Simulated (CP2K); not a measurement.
**PBE0/TZV2P-MOLOPT-PBE0-GTH (core potential) run of HNO2 (nitrous acid)**

Aim: the vertical ionisation energy of HNO2 (nitrous acid) at PBE0/TZV2P-MOLOPT-PBE0-GTH (core potential), from 2 runs. 

The calculation is run with CP2K 2026.2.

2 further runs of the same task are left out: 2 set aside as unsound or not needed.

## Step 1: The molecule

HNO2: 4 atoms, total charge 0, spin state singlet. As SMILES, `O=NO`. The coordinates come from a PBE0-D4/def2-TZVP relaxation.

Bond lengths: O1–N2 1.162 Å, N2–O3 1.397 Å, O3–H4 0.967 Å. Angles: O1–N2–O3 111.2°, N2–O3–H4 102.9°.

## Step 2: A single-point energy at PBE0/TZV2P-MOLOPT-PBE0-GTH (core potential)

molecule.xyz reads:

```xyz
4

O      0.413650     0.047230     1.437260
N      0.320150    -0.419400     0.377370
O     -0.362650     0.434660    -0.492650
H     -0.371140    -0.062490    -1.321980
```

run.inp reads:

```
&FORCE_EVAL
   METHOD QUICKSTEP
   &DFT
      BASIS_SET_FILE_NAME BASIS_MOLOPT_UZH
      BASIS_SET_FILE_NAME BASIS_ADMM_UZH
      POTENTIAL_FILE_NAME POTENTIAL_UZH
      CHARGE 0
      MULTIPLICITY 1
      ! Quickstep
      &QS
         METHOD GPW
         EPS_DEFAULT 1.0E-10
      &END QS
      &MGRID
         CUTOFF 400
         REL_CUTOFF 50
         NGRIDS 4
      &END MGRID
      &POISSON
         PERIODIC NONE
         POISSON_SOLVER MULTIPOLE
      &END POISSON
      &SCF
         SCF_GUESS ATOMIC
         EPS_SCF 1.0E-06
         MAX_SCF 80
         ADDED_MOS 5
         &DIAGONALIZATION
            ALGORITHM STANDARD
         &END DIAGONALIZATION
         &MIXING
            METHOD DIRECT_P_MIXING
            ALPHA 0.4
         &END MIXING
      &END SCF
      &XC
         &XC_FUNCTIONAL
            &PBE
               SCALE_X 0.75
               SCALE_C 1.0
            &END PBE
         &END XC_FUNCTIONAL
         &HF
            FRACTION 0.25
            &SCREENING
               EPS_SCHWARZ 1.0E-09
               SCREEN_ON_INITIAL_P F
            &END SCREENING
            &INTERACTION_POTENTIAL
               POTENTIAL_TYPE COULOMB
            &END INTERACTION_POTENTIAL
            &MEMORY
               MAX_MEMORY 1050
            &END MEMORY
         &END HF
      &END XC
      &AUXILIARY_DENSITY_MATRIX_METHOD
         ADMM_TYPE ADMMS
         EXCH_CORRECTION_FUNC PBEX
      &END AUXILIARY_DENSITY_MATRIX_METHOD
      ! extra output
      &PRINT
         &MOMENTS
            PERIODIC F
            REFERENCE COM
            MAX_MOMENT 1
         &END MOMENTS
         &MO ON
            ENERGIES T
            OCCUPATION_NUMBERS T
            NDIGITS 6
            &EACH
               QS_SCF 0
            &END EACH
            ADD_LAST NUMERIC
         &END MO
         &HIRSHFELD OFF
         &END HIRSHFELD
      &END PRINT
   &END DFT
   &SUBSYS
      ! vacuum box
      &CELL
         ABC [angstrom] 7.8 7.9 9.8
         PERIODIC NONE
      &END CELL
      &TOPOLOGY
         COORD_FILE_NAME molecule.xyz
         COORD_FILE_FORMAT XYZ
         &CENTER_COORDINATES
         &END CENTER_COORDINATES
      &END TOPOLOGY
      &KIND O
         BASIS_SET ORB TZV2P-MOLOPT-PBE0-GTH-q6
         BASIS_SET AUX_FIT admm-tzp-q6
         POTENTIAL GTH-PBE0-q6
      &END KIND
      &KIND N
         BASIS_SET ORB TZV2P-MOLOPT-PBE0-GTH-q5
         BASIS_SET AUX_FIT admm-tzp-q5
         POTENTIAL GTH-PBE0-q5
      &END KIND
      &KIND H
         BASIS_SET ORB TZV2P-MOLOPT-PBE0-GTH-q1
         BASIS_SET AUX_FIT admm-tzp-q1
         POTENTIAL GTH-PBE0-q1
      &END KIND
   &END SUBSYS
&END FORCE_EVAL
&GLOBAL
   PROJECT run
   RUN_TYPE ENERGY
   PRINT_LEVEL MEDIUM
&END GLOBAL
```

The run is started by

```bash
$ OMP_NUM_THREADS=1 cp2k.psmp run.inp > run.out
```

The log of the run:

```text
CP2K| version string:                                       CP2K version 2026.2
[...]
 GLOBAL| Method name                                                        CP2K
[...]
 GLOBAL| Run type                                                         ENERGY
[...]
 DFT| Spin restricted Kohn-Sham (RKS) calculation                            RKS
 DFT| Multiplicity                                                             1
[...]
 DFT| Charge                                                                   0
[...]
 FUNCTIONAL| PBE:
 QS| Method:                                                                 GPW
[...]
 QS| Density cutoff [a.u.]:                                                200.0
[...]
 QS| Relative density cutoff [a.u.]:                                        25.0
[...]
                             - Atoms:                                          4
[...]
                             - Spherical basis functions:                    101
[...]
 Number of electrons:                                                         18
[...]
     1 P_Mix/Diag. 0.40E+00    1.6     3.63144229       -40.1584505879 -4.02E+01
[...]
    18 DIIS/Diag.  0.94E-06    1.1     0.00000058       -42.4437520850 -2.98E-13
  *** SCF run converged in    18 steps ***
[...]
  Overlap energy of the core charge distribution:               0.00000010292893
  Self energy of the core charge distribution:               -108.56146496612999
  Core Hamiltonian energy:                                     31.05533178205044
  Hartree energy:                                              44.76507962411196
  Exchange-correlation energy:                                 -7.46514328254629
  Hartree-Fock Exchange energy:                                -2.23755534537590
  Total energy:                                               -42.44375208496084
[...]
                     Mulliken Population Analysis
 #  Atom  Element  Kind  Atomic population                           Net charge
       1     O        1          6.142716                             -0.142716
       2     N        2          4.905233                              0.094767
       3     O        1          6.102718                             -0.102718
       4     H        3          0.849333                              0.150667
 # Total charge                             18.000000                 -0.000000
[...]
  Dipole moment [Debye]
    X= -0.2545636E+00 Y= -0.7396532E+00 Z= -0.2021365E+01  Total=      2.1674420
 ENERGY| Total FORCE_EVAL ( QS ) energy [hartree]            -42.443752084960842
[...]
```

Wall time 22 s (1 thread of Arm Neoverse V2, shared host); peak memory 0.6 GiB.

## Step 3: The doublet cation

run.inp reads:

```
&GLOBAL
 PROJECT run
 RUN_TYPE ENERGY
 PRINT_LEVEL MEDIUM
&END

&FORCE_EVAL
 METHOD QS
 &DFT
  BASIS_SET_FILE_NAME BASIS_MOLOPT_UZH
  BASIS_SET_FILE_NAME BASIS_ADMM_UZH
  POTENTIAL_FILE_NAME POTENTIAL_UZH
  CHARGE 1
  MULTIPLICITY 2
  UKS T
  # Quickstep
  &QS
   METHOD GPW
   EPS_DEFAULT 1.0E-10
  &END
  &MGRID
   CUTOFF 400
   REL_CUTOFF 50
   NGRIDS 4
  &END
  &POISSON
   PERIODIC NONE
   POISSON_SOLVER MULTIPOLE
  &END
  &SCF
   SCF_GUESS ATOMIC
   EPS_SCF 1.0E-06
   MAX_SCF 100
   ADDED_MOS 10
   &DIAGONALIZATION
    ALGORITHM STANDARD
   &END
   &MIXING
    METHOD DIRECT_P_MIXING
    ALPHA 0.4
   &END
  &END
  # functional
  &XC
   &XC_FUNCTIONAL
    &PBE
     SCALE_X 0.75
     SCALE_C 1.0
    &END
   &END
   &HF
    FRACTION 0.25
    &SCREENING
     EPS_SCHWARZ 1.0E-09
     SCREEN_ON_INITIAL_P F
    &END
    &INTERACTION_POTENTIAL
     POTENTIAL_TYPE COULOMB
    &END
    &MEMORY
     MAX_MEMORY 1050
    &END
   &END
  &END
  &AUXILIARY_DENSITY_MATRIX_METHOD
   ADMM_TYPE ADMMS
   EXCH_CORRECTION_FUNC PBEX
  &END
  &PRINT
   &MOMENTS
    PERIODIC F
    REFERENCE COM
    MAX_MOMENT 1
   &END
   &MO ON
    ENERGIES T
    OCCUPATION_NUMBERS T
    NDIGITS 6
    &EACH
     QS_SCF 0
    &END
    ADD_LAST NUMERIC
   &END
   &HIRSHFELD OFF
   &END
  &END
 &END
 # atoms, cell and kinds
 &SUBSYS
  # box in angstrom
  &CELL
   ABC [angstrom] 7.8 7.9 9.8
   PERIODIC NONE
  &END
  &COORD
   UNIT bohr
   O      0.7816852     0.0892518     2.7160278
   N      0.6049958    -0.7925511     0.7131259
   O     -0.6853092     0.8213884    -0.9309736
   H     -0.7013530    -0.1180890    -2.4981801
  &END
  &TOPOLOGY
   &CENTER_COORDINATES
   &END
  &END
  &KIND O
   BASIS_SET ORB TZV2P-MOLOPT-PBE0-GTH-q6
   BASIS_SET AUX_FIT admm-tzp-q6
   POTENTIAL GTH-PBE0-q6
  &END
  &KIND N
   BASIS_SET ORB TZV2P-MOLOPT-PBE0-GTH-q5
   BASIS_SET AUX_FIT admm-tzp-q5
   POTENTIAL GTH-PBE0-q5
  &END
  &KIND H
   BASIS_SET ORB TZV2P-MOLOPT-PBE0-GTH-q1
   BASIS_SET AUX_FIT admm-tzp-q1
   POTENTIAL GTH-PBE0-q1
  &END
 &END
&END
```

The run is started by

```bash
$ OMP_NUM_THREADS=1 cp2k.psmp -i run.inp > run.out 2>&1
```

The log of the run:

```text
CP2K| version string:                                       CP2K version 2026.2
[...]
 GLOBAL| Method name                                                        CP2K
[...]
 GLOBAL| Run type                                                         ENERGY
[...]
 DFT| Spin unrestricted (spin-polarized) Kohn-Sham calculation               UKS
 DFT| Multiplicity                                                             2
[...]
 DFT| Charge                                                                   1
[...]
 FUNCTIONAL| PBE:
 QS| Method:                                                                 GPW
[...]
 QS| Density cutoff [a.u.]:                                                200.0
[...]
 QS| Relative density cutoff [a.u.]:                                        25.0
[...]
                             - Atoms:                                          4
[...]
                             - Spherical basis functions:                    101
[...]
 Number of electrons:                                                          9
[...]
     1 P_Mix/Diag. 0.40E+00    3.4     1.34088100       -39.1861165996 -3.92E+01
[...]
    32 DIIS/Diag.  0.67E-06    2.9     0.00000080       -42.0368892479 -2.98E-12
  *** SCF run converged in    32 steps ***
[...]
  Overlap energy of the core charge distribution:               0.00000010292888
  Self energy of the core charge distribution:               -108.56146496612999
  Core Hamiltonian energy:                                     30.37681255897918
  Hartree energy:                                              45.43684869436397
  Exchange-correlation energy:                                 -7.15030546750891
  Hartree-Fock Exchange energy:                                -2.13878017050658
  Total energy:                                               -42.03688924787345
[...]
  Ideal and single determinant S**2 :                    0.750000       0.760498
[...]
                     Mulliken Population Analysis
 #  Atom  Element  Kind  Atomic population (alpha,beta) Net charge  Spin moment
       1     O        1         3.141235     2.569344     0.289421     0.571891
       2     N        2         2.425240     2.219519     0.355241     0.205721
       3     O        1         3.060003     2.826997     0.112999     0.233006
       4     H        3         0.373522     0.384140     0.242339    -0.010618
 # Total charge and spin        9.000000     8.000000     1.000000     1.000000
[...]
  Dipole moment [Debye]
    X= -0.9861391E-01 Y= -0.1073409E+01 Z= -0.2052757E+01  Total=      2.3185644
 ENERGY| Total FORCE_EVAL ( QS ) energy [hartree]            -42.036889247873447
[...]
```

Run time: 95 s. Hardware: 1 thread of Arm Neoverse V2, shared host; peak memory 0.79 GiB.

## Step 4: Summary of results

At PBE0/TZV2P-MOLOPT-PBE0-GTH (core potential):

```
                                          quantity         value
                        singlet HNO2: total energy  -42.44375 Eh
                       singlet HNO2: dipole moment        2.17 D
                         singlet HNO2: HOMO energy      -8.08 eV
                         singlet HNO2: LUMO energy      -2.17 eV
                       singlet HNO2: HOMO–LUMO gap       5.92 eV
                      doublet cation: total energy  -42.03689 Eh
doublet cation: HOMO energy (highest over α and β)     -18.93 eV
 doublet cation: LUMO energy (lowest over α and β)     -14.06 eV
                              doublet cation: ⟨S²⟩         0.760
vertical ionisation energy (to the doublet cation)     11.071 eV
```

What this shows: The vertical ionisation energy comes to 11.07 eV (1068 kJ/mol). −ε(HOMO) before ionisation, 8.08 eV, is 2.99 eV below this ionisation energy.
